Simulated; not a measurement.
in.yaml

```yaml
crystal:
  periodic: [false, false, false]
  atoms:
    - {symbol: Zr, position_ang: [0.000000, 0.000000, 0.000000]}
    - {symbol: H, position_ang: [0.000000, 0.000000, 2.327800]}
basis:
  gaussian: {orbitals: def2-SVPD}
total_charge: 1
magnetization: {spin_polarized: false, initial_magnetization: 2}
correlation: {method: sc_nevpt2, electrons: outside_noble_gas, active_space: {window: {electrons: 4, orbitals: 5}}}
output: {forces: true}
```

```sh
$ dft run in.yaml --threads 1 --pin off --events-out ev --progress --plain --max-ram 2393MiB
```

(1) Roughly how long does this take on 1 thread of Arm Neoverse V2, shared host, and how much host memory?

```
398 factors; integrals over basis functions are off by at most 1.2e-3 eV
mean field evaluation 1: about -1269.9174 eV, gradient 1.2e1 eV
mean field evaluation 2: about -1269.9186 eV, gradient 1.2e1 eV
mean field evaluation 4: about -1271.4214 eV, gradient 2.0e0 eV
mean field evaluation 8: about -1271.6411 eV, gradient 1.3e0 eV
mean field evaluation 16: about -1272.3384 eV, gradient 1.0e-6 eV
mean field evaluation 32: about -1272.3788 eV, gradient 1.6e-4 eV
mean field evaluation 64: about -1272.2039 eV, gradient 1.3e-2 eV
mean field evaluation 96: about -1272.3169 eV, gradient 5.5e-3 eV
mean field evaluation 128: about -1272.3599 eV, gradient 2.2e-1 eV
mean field evaluation 160: about -1272.2942 eV, gradient 1.5e0 eV
mean field evaluation 192: about -1272.3398 eV, gradient 2.3e-1 eV
mean field evaluation 224: about -1272.2697 eV, gradient 1.0e0 eV
mean field evaluation 256: about -1272.3384 eV, gradient 1.1e-6 eV
mean field evaluation 288: about -1271.3821 eV, gradient 7.7e-6 eV
mean field evaluation 320: about -1272.3781 eV, gradient 8.6e-2 eV
mean field -1272.37875141 eV, -46.7590566650 hartree, gradient 5.0e-7 eV, S^2 2.000000; 22 other end points of the search recorded, 0 dependent functions left out
reference -1272.33835387 eV, -46.7575720828 hartree; 7, 5 occupied and 35, 37 virtual orbitals, 398 factors
state -1273.19503370 eV, -46.7890544859 hartree
state -1273.19503370 eV, -46.7890544859 hartree; corrected -1273.54711771 eV, -46.8019933344 hartree
state -1273.15441198 eV, -46.7875616653 hartree
state -1273.15441198 eV, -46.7875616653 hartree; corrected -1273.50651046 eV, -46.8005010457 hartree
state -1273.19503370 eV, -46.7890544859 hartree; corrected -1273.54711771 eV, -46.8019933344 hartree
state -1273.19058108 eV, -46.7888908552 hartree
state -1273.19058108 eV, -46.7888908552 hartree; corrected -1273.55506415 eV, -46.8022853608 hartree
state -1273.19058108 eV, -46.7888908552 hartree; corrected -1273.55506415 eV, -46.8022853608 hartree
the calculation of the forces begins
WARN: the results are in doubt because another end's mean lies 0.004 eV lower, and its corrected mean 0.008 eV higher
Total energy: -1273.55506415 eV, -46.8022853608 hartree
Atom 0 at     0.000000     0.000000     0.000000 Å, force     0.000000    -0.000000     2.092263 eV/Å
Atom 1 at     0.000000     0.000000     2.327800 Å, force    -0.000000     0.000000    -2.092263 eV/Å
Dipole moment:    -0.000000    -0.000000    -0.783115 e Å
In doubt: another end's mean lies 0.004 eV lower, and its corrected mean 0.008 eV higher
```

Forces (eV/Å):
```
Zr   0.000  0.000  2.092
H    0.000  0.000 -2.092
```

## Answers

(1) 9 s wall and 0.08 GiB.
